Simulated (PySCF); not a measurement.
C₂H₃N₃.
SMILES: `C1=CNN=N1`

All values: PBE0/def2-SVPD (PySCF, non-relativistic), on one gas-phase PBE0-D3(BJ)/def2-SVP geometry that isn't relaxed in the solvent. The solvent is an IEF-PCM continuum (cavity from Bondi-type radii × 1.2), and excitations are vertical TDDFT with non-equilibrium linear response and a frozen core. Only the electrostatic response of the medium enters.

```tsv
run	E − E(gas) (kcal/mol)	HOMO (eV)	HOMO–LUMO gap (eV)	dipole (D)	lowest singlet (eV)	static polarisability (au)
gas	0.00	-7.78	7.56	4.46	5.76	41.8
P	-9.12	-7.80	7.59	5.82	6.01	53.7
Q	-4.66	-7.80	7.60	5.14	5.88	47.6
```

Q: The runs were made in benzene and dichloromethane. Which run belongs to which solvent?

A: P = dichloromethane, Q = benzene. The dielectric constants are 2.271 (benzene), 8.93 (dichloromethane), and the energy falls further as ε rises. The optical constants n² used for the excitations are 2.25, 2.03 in the same order. In this model the ground state sees the solvent through ε alone.

Q: How constant is the ratio of the lowering to (ε − 1)/(2ε + 1)?

A: 
```tsv
solvent	(ε − 1)/(2ε + 1)	E − E(gas) (kcal/mol)	ratio (kcal/mol)	polarisation term (kcal/mol)
benzene	0.229	-4.66	-20.3	-5.21
dichloromethane	0.420	-9.12	-21.7	-11.27
```

The ratio changes by +6.6 % in size from benzene to dichloromethane. The polarisation term is half the interaction of the solute with the induced surface charges.

Cost: 3 timed runs behind this (TDDFT PBE0/def2-SVPD; inputs of 8 atoms) needed 6.4 to 8.1 s of wall time each, on one thread of Arm Neoverse V1. The hosts were shared with other jobs.
